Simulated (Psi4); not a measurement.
# wB97M-V/def2-TZVPD (sweep point 8) run of BH3F− (SMILES [BH3-]F)

What is the vertical ionisation energy of BH3F− at wB97M-V/def2-TZVPD (sweep point 8)? 

The results are computed with Psi4 1.11.

2 further runs of the same task are left out: 2 set aside as unsound or not needed.

## Step 1: The system as given

The species is BH3F− (5 atoms), meant as a singlet with charge -1. As SMILES, `[BH3-]F`. The coordinates come from a GFN2-xTB relaxation.

Bond lengths: B1–F2 1.447 Å, B1–H3 1.227 Å, B1–H4 1.228 Å, B1–H5 1.228 Å. Angles: F2–B1–H3 108.4°, F2–B1–H4 108.4°, F2–B1–H5 108.4°, H3–B1–H4 110.7°, H3–B1–H5 110.5°, H4–B1–H5 110.5°.

## Step 2: A single-point energy at wB97M-V/def2-TZVPD (sweep point 8)

Input file calc.dat:

```
memory 1600 MB

molecule system {
  -1 1
  B     -0.035750     0.029280    -0.033890
  F      0.855550    -0.717910     0.826970
  H     -1.067340     0.264210     0.588100
  H     -0.274560    -0.651290    -1.027540
  H      0.522090     1.075700    -0.353640
  units angstrom
  symmetry c1
}

set basis def2-TZVPD
set puream true
set scf_type pk
set dft_radial_points 99
set dft_spherical_points 590

E, wfn = energy("wb97m-v", return_wfn=True)
```

Command:

```console
$ psi4 -n 1 calc.dat calc.out
```

calc.out:

```text
[...]
  Running in c1 symmetry.
[...]
  Nuclear repulsion =   30.284623548232830
[...]
  Multiplicity = 1
[...]
  Nalpha       = 9
  Nbeta        = 9
[...]
    Number of basis functions: 104
[...]
   @RKS iter   1:  -126.43448449740161   -6.79258e-01   4.75832e-03 ADIIS/DIIS
[...]
   @RKS iter   7:  -126.56018830303883   -3.61311e-07   9.15316e-07 DIIS
[...]
    Orbital Energies [Eh]
    ---------------------
    Doubly Occupied:
       1A    -24.611765     2A     -6.641956     3A     -1.032454
       4A     -0.400085     5A     -0.287147     6A     -0.287074
       7A     -0.276394     8A     -0.144896     9A     -0.144610
[...]
  @RKS Final Energy:  -126.56018830303883
   => Energetics <=
    Nuclear Repulsion Energy =             30.2846235482328296
    One-Electron Energy =                -239.0624115385851383
    Two-Electron Energy =                  93.3684847003401046
    DFT Exchange-Correlation Energy =     -11.2248893044833551
    Empirical Dispersion Energy =           0.0000000000000000
    VV10 Nonlocal Energy =                  0.0740042914567204
    Total Energy =                       -126.5601883030388279
[...]
 Multipole Moments:
 ------------------------------------------------------------------------------------
     Multipole            Electronic (a.u.)      Nuclear  (a.u.)        Total (a.u.)
 ------------------------------------------------------------------------------------
 L = 1.  Multiply by 2.5417464519 to convert [e a0] to [Debye]
 Dipole X            :          2.5639896           -1.9581879            0.6058017
 Dipole Y            :         -2.1543076            1.6446980           -0.5096097
 Dipole Z            :          2.4812513           -1.8942086            0.5870427
 Magnitude           :                                                    0.9855541
[...]
```

Wall time 74 s (1 thread of Intel Xeon Platinum 8259CL at 2.50GHz (Skylake/Cascade Lake), shared host); peak memory 0.81 GiB.

## Step 3: Doublet neutral BH3F

Input file bfh3.dat:

```
memory 1.6 GB

molecule geom {
  0 2
  B     -0.035750     0.029280    -0.033890
  F      0.855550    -0.717910     0.826970
  H     -1.067340     0.264210     0.588100
  H     -0.274560    -0.651290    -1.027540
  H      0.522090     1.075700    -0.353640
  symmetry c1
}

set {
  reference            uks
  puream               true
  scf_type             pk
  dft_radial_points    99
  dft_spherical_points 590
  maxiter              150
}

energy("wb97m-v/def2-TZVPD")
print_variables()
```

Command:

```console
$ psi4 bfh3.dat bfh3.out -n 1
```

bfh3.out:

```text
[...]
  Running in c1 symmetry.
[...]
  Nuclear repulsion =   30.284623548232830
[...]
  Multiplicity = 2
[...]
  Nalpha       = 9
  Nbeta        = 8
[...]
    Number of basis functions: 104
[...]
   @UKS iter   1:  -126.36461176938599   -6.09385e-01   2.76708e-03 DIIS/ADIIS
[...]
   @UKS iter  17:  -126.40282369866139   -3.60297e-08   2.13557e-07 DIIS
[...]
   @S^2 Observed:                7.547115626E-01
[...]
    Orbital Energies [Eh]
    ---------------------
    Alpha Occupied:
       1A    -24.925612     2A     -6.945014     3A     -1.332682
       4A     -0.703430     5A     -0.600399     6A     -0.575455
       7A     -0.574594     8A     -0.469802     9A     -0.430719
    Alpha Virtual:
      10A      0.026604    11A      0.068012    12A      0.098050
      13A      0.099933    14A      0.117691    15A      0.121876
      16A      0.123650    17A      0.146505    18A      0.149708
      19A      0.177870    20A      0.213247    21A      0.215764
      22A      0.217419    23A      0.259177    24A      0.266658
      25A      0.267324    26A      0.306006    27A      0.318985
[...]
  @UKS Final Energy:  -126.40282369866139
   => Energetics <=
    Nuclear Repulsion Energy =             30.2846235482328296
    One-Electron Energy =                -234.0155389576782454
    Two-Electron Energy =                  88.3186563749796107
    DFT Exchange-Correlation Energy =     -11.0614414096787357
    Empirical Dispersion Energy =           0.0000000000000000
    VV10 Nonlocal Energy =                  0.0708767454831301
    Total Energy =                       -126.4028236986613933
[...]
 Multipole Moments:
 ------------------------------------------------------------------------------------
     Multipole            Electronic (a.u.)      Nuclear  (a.u.)        Total (a.u.)
 ------------------------------------------------------------------------------------
 L = 1.  Multiply by 2.5417464519 to convert [e a0] to [Debye]
 Dipole X            :          1.8599134           -1.9581879           -0.0982744
 Dipole Y            :         -1.1774970            1.6446980            0.4672010
 Dipole Z            :          1.5725784           -1.8942086           -0.3216301
 Magnitude           :                                                    0.5756566
[...]
```

It took 3.2 min on 1 thread of Intel Xeon Platinum 8259CL at 2.50GHz (Skylake/Cascade Lake), shared host; peak memory 0.82 GiB.

## Step 4: Outcome

Level: wB97M-V/def2-TZVPD (sweep point 8).

| quantity | value |
| --- | --- |
| singlet BH3F−: total energy | -126.56019 Eh |
| singlet BH3F−: HOMO energy | -3.94 eV |
| singlet BH3F−: LUMO energy | 4.48 eV |
| singlet BH3F−: HOMO–LUMO gap (to an unbound level, set by the basis) | 8.41 eV |
| doublet neutral BH3F: total energy | -126.40282 Eh |
| doublet neutral BH3F: dipole moment | 1.46 D |
| doublet neutral BH3F: HOMO energy (highest over α and β) | -11.21 eV |
| doublet neutral BH3F: LUMO energy (lowest over α and β) | -4.68 eV |
| doublet neutral BH3F: ⟨S²⟩ | 0.755 |
| vertical detachment energy (to the doublet neutral) | 4.282 eV |

The vertical ionisation energy comes to 4.28 eV (99 kcal/mol). −ε(HOMO) before ionisation, 3.94 eV, is 0.35 eV below this ionisation energy.
